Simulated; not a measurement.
Input file:

```yaml
crystal:
  periodic: [false, false, false]
  atoms:
    - {symbol: N, position_ang: [0.000000, 0.000000, 0.553820]}
    - {symbol: Ga, position_ang: [0.000000, 0.000000, -2.828180]}
    - {symbol: H, position_ang: [0.000000, 0.825767, 1.137180]}
    - {symbol: H, position_ang: [0.000000, -0.825767, 1.137180]}
basis:
  gaussian: {orbitals: cc-pVDZ}
magnetization: {spin_polarized: false}
correlation: {method: ccsdtq, electrons: outside_noble_gas}
```

```sh
$ dft run in.yaml --threads 2 --pin off --events-out ev --progress --plain --max-ram 24576MiB --backend cuda --devices 0, --max-vram 18GiB
```

Output:

```
959 factors; integrals over basis functions are off by at most 1.6e-7 eV
mean field evaluation 1: about -53838.0709 eV, gradient 4.2e1 eV
mean field evaluation 2: about -53838.0710 eV, gradient 4.2e1 eV
mean field evaluation 4: about -53841.8785 eV, gradient 1.4e1 eV
mean field evaluation 8: about -53842.7169 eV, gradient 3.4e-1 eV
mean field evaluation 16: about -53838.0699 eV, gradient 4.2e1 eV
mean field evaluation 32: about -53832.3587 eV, gradient 5.2e-1 eV
mean field -53842.72156968 eV, -1978.6835217782 hartree, gradient 2.4e-6 eV, S^2 0.000000; 0 other end points of the search recorded, 0 dependent functions left out; unrestricted orbitals would lower it
mean field evaluation 64: about -53842.7204 eV, gradient 1.3e-1 eV
mean field evaluation 96: about -53842.7248 eV, gradient 3.1e-1 eV
mean field evaluation 128: about -53841.8772 eV, gradient 1.0e1 eV
mean field evaluation 160: about -53844.9476 eV, gradient 4.5e-3 eV
...
unrestricted determinant -53844.94756394 eV, -1978.7653255585 hartree, S^2 1.0119
15 core orbitals not correlated: weight in the atoms' cores, before any rotation towards them, 1.000 or more for the frozen orbitals, at most 0.000 for the correlated occupied ones
reference -53842.72156968 eV, -1978.6835217782 hartree; 5, 5 occupied and 31, 31 virtual orbitals, 959 factors
second order -6.30705482 eV of doubles, -0.00000000 eV of singles
...
cycle   8  -6.87207649 eV  change   -7.4e-7 eV  update   1.5e-5
cycle   9  -6.87207773 eV  change   -1.2e-6 eV  update   6.2e-6
cycle  10  -6.87207745 eV  change    2.7e-7 eV  update   1.8e-5
cycle  11  -6.87207990 eV  change   -2.4e-6 eV  update   6.5e-6
cycle  12  -6.87207988 eV  change    2.4e-8 eV  update   3.9e-6
cycle  13  -6.87207886 eV  change    1.0e-6 eV  update   3.3e-6
cycle  14  -6.87207881 eV  change    4.6e-8 eV  update   3.6e-6
cycle  15  -6.87207867 eV  change    1.4e-7 eV  update   2.2e-6
cycle  16  -6.87207844 eV  change    2.2e-7 eV  update   1.5e-6
cycle  17  -6.87207844 eV  change    6.5e-9 eV  update   7.2e-7
WARN: the results are in doubt because among natural orbitals full CI differs from the method by -0.939 eV
Total energy: -53849.59364812 eV, -1978.9360660027 hartree
In doubt: among natural orbitals full CI differs from the method by -0.939 eV
```

The T1 diagnostic is 0.160.

Ran on 2 threads of AMD EPYC 7R13 with a shared H100 80 GB, shared host: 52 s wall, 1.1 GiB peak host memory.
